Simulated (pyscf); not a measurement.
Concerted two-bond exchange: SiH₂ [singlet] + NH₃ → HN=SiH₂ + H₂

Gas phase, singlet surface, charge 0. Bonds broken: N4–H5, N4–H6. Bonds formed: Si1–N4, H5–H6. Structures and frequencies: ωB97X-D3(BJ)/def2-SVP in PySCF.

Transition state (Å):

```xyz
7

Si    -0.3375    -0.7146     1.1043
H      0.6757    -1.7939     0.8744
H     -1.6904    -1.2301     0.7446
N     -0.0435     0.6994     0.1567
H     -0.6436     1.1793    -0.6094
H     -0.0239     0.9003    -1.5824
H      0.8349     1.2101     0.2063
```

One imaginary mode, 1369i cm⁻¹; descent along it reached the two sides named, in the forms told below.

```json
[
 {"bond": "N4–H5", "change": "breaks", "reactant side (Å)": "1.022", "saddle": "1.085", "product side": "2.515"},
 {"bond": "N4–H6", "change": "breaks", "reactant side (Å)": "1.021", "saddle": "1.751", "product side": "3.3"},
 {"bond": "Si1–N4", "change": "forms", "reactant side (Å)": "2.062", "saddle": "1.727", "product side": "1.598"},
 {"bond": "H5–H6", "change": "forms", "reactant side (Å)": "1.653", "saddle": "1.187", "product side": "0.764"}
]
```

Electronic energies relative to the separated reactants (kcal/mol):

| level | barrier | reaction energy | reverse barrier |
|---|---|---|---|
| ωB97X-D3(BJ)/def2-TZVP | 51.1 | -10.2 | 61.3 |
| PBE/def2-TZVP | 28.5 | -11.7 | 40.2 |
| r²SCAN/def2-TZVP | 30.6 | -14.7 | 45.3 |
| B3LYP-D3(BJ)/def2-TZVP | 38.2 | -10.6 | 48.8 |
| PBE0-D3(BJ)/def2-TZVP | 38.5 | -8.8 | 47.3 |
| M06-2X/def2-TZVP | 48.0 | -9.2 | 57.2 |
| ωB97M-D3(BJ)/def2-TZVP | 50.6 | -7.5 | 58.1 |
| HF/def2-TZVP | 79.1 | -0.2 | 79.3 |

With ωB97M-D3(BJ)/def2-TZVP energies and thermal terms (ideal gas, 1 atm, RRHO with modes under 100 cm⁻¹ raised to 100, one conformer, R ln 2 for chiral ones without a mode under 150 cm⁻¹), in kcal/mol:

```
T (K)   ΔH‡   ΔG‡     ΔH    ΔG
-----  ----  ----  -----  ----
298    47.0  56.6  -11.6  -9.9
600    47.4  66.2  -10.5  -8.5
900    48.4  75.4   -9.4  -7.8
1200   49.5  84.2   -8.6  -7.3
```

On the reactant side the descent ends in an adduct with a N–Si contact, 32.6 kcal/mol under the separated species and 83.7 kcal/mol under the saddle at ωB97X-D3(BJ)/def2-TZVP. What is counted as formed (N–Si) is already present as a longer contact in the reactant adduct; forming that adduct is a step of its own. The same reactants have a lower exit, to H₂N–SiH: [singlet] + H₂ (barrier +3.6 kcal/mol at ωB97M-D3(BJ)/def2-TZVP, against +50.6 kcal/mol here). HN=SiH₂ lies 18.2 kcal/mol over its isomer H₂N–SiH: [singlet] (electronic energy, ωB97M-D3(BJ)/def2-TZVP). This is the saddle that the search found; another between the same sides may lie lower. One closed-shell reference is unstable to symmetry breaking; treat the single-reference values with care.
